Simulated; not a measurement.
# What each rung costs, and what it gives

Saddle point of C2H5N2, doublet (C₂H₃N (CC#N) + NH₂ → C₂H₂N ([CH2][C][N]) + NH₃; bonds formed: H1–N5; bonds broken: H1–C2), PBE0-D4/def2-TZVP structure:

| atom | x (Å) | y (Å) | z (Å) |
| --- | --- | --- | --- |
| H1 | 0.5559 | 0.0578 | 0.4103 |
| C2 | 0.4239 | 0.0524 | -0.8598 |
| C3 | -0.9466 | -0.1231 | -1.2117 |
| N4 | -2.0645 | -0.2668 | -1.4544 |
| N5 | 0.4586 | 0.0458 | 1.7216 |
| H6 | 1.0584 | -0.7754 | -1.1726 |
| H7 | 0.8254 | 1.0188 | -1.1604 |
| H8 | -0.0903 | -0.8076 | 1.8603 |
| H9 | -0.2207 | 0.7982 | 1.8666 |

Barriers are electronic and count from the start structure reached by relaxing down the imaginary mode. Spin–orbit coupling is left out.

Computed with an electronic-structure code (basis: as named in each row); correlated methods freeze the cores; orbitals are unrestricted. B3LYP uses VWN-RPA correlation. Extrapolation: Hartree–Fock as exp(−7.88 √X), correlation as X^−2.97.

Times are rough, for one single point on 4 threads of a shared host (Arm Neoverse V1).

The estimate by CCSD(T) at an estimated basis limit (MP2 extrapolated from triple and quadruple zeta, plus CCSD(T) − MP2 in triple zeta) is 62.3 kJ/mol.

```tsv
method	basis	time (s)	barrier (kJ/mol)	method less estimate
HF	STO-3G	under 1	115.3	52.9
PBE-D4	STO-3G	under 1	-17.8	-80.1
SPW92	def2-SVP	under 1	-27.2	-89.5
B3LYP-D4	6-31G	under 1	40.1	-22.2
PBE-D4	def2-SVP	under 1	6.8	-55.6
SPW92	def2-TZVPP	under 1	-21.0	-83.3
PBE0-D4	def2-SVP	under 1	35.2	-27.1
PBE-D4	def2-TZVPP	2	12.8	-49.5
BLYP-D4	def2-TZVPP	2	22.0	-40.3
BHLYP-D4	def2-TZVPP	2	70.6	8.2
PBE0-D4	def2-TZVPP	2	39.4	-22.9
B3LYP-D4	def2-TZVPP	2	41.4	-20.9
CAM-B3LYP-D4	def2-TZVPP	3	51.6	-10.8
RPA on PBE	def2-TZVPP	3	63.9	1.6
r2SCAN-D4	def2-TZVPP	4	30.8	-31.5
B2PLYP	def2-TZVPP	4	52.3	-10.0
wB97M-V	def2-SVP	4	51.5	-10.8
r2SCAN0-D4	def2-TZVPP	4	50.0	-12.3
PBE-QIDH	def2-TZVPP	4	58.9	-3.4
CCSD(T)	def2-SVP	6	68.8	6.5
B97M-V	def2-TZVPP	6	43.4	-19.0
wB97X-V	def2-TZVPP	6	56.2	-6.1
wB97M-V	def2-TZVPP	7	57.6	-4.7
MP2	def2-QZVPP	19	71.1	8.8
CCSD(T)	def2-TZVPP	140	62.9	0.6
```

All methods are single points on the PBE0-D4 structures; a negative value means that the method puts the saddle structure below the start.

No T1 diagnostic of these runs exceeds 0.029. ⟨S²⟩ of the unrestricted Hartree–Fock references: 0.76 to 0.93 (a pure state has 0.75). The unrestricted reference is spin-contaminated, which hurts MP2 most.

Labels in which every atom is bracketed show which atoms are joined, not bond orders.
